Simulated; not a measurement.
Volume per atom (Å³)

A. K (bcc, Im-3m)
B. Ca (fcc, Fm-3m)
C. Sr (fcc, Fm-3m)

Computed with an electronic-structure code (plane waves, PAW), its PAW set soft_1. Each column's cells are at rest at that level. The structures are the rest points that the relaxations reached, not proven lowest.

```json
[
 {"cell": "A", "PBE": "73.89", "r2SCAN (own geometry)": "76.52"},
 {"cell": "B", "PBE": "42.18", "r2SCAN (own geometry)": "…"},
 {"cell": "C", "PBE": "55.04", "r2SCAN (own geometry)": "…"}
]
```

### Question
What belongs in the gaps?

### Answer

- B, r2SCAN (own geometry): 43.14
- C, r2SCAN (own geometry): 56.84

The program is a quantum-chemistry and plane-wave code.
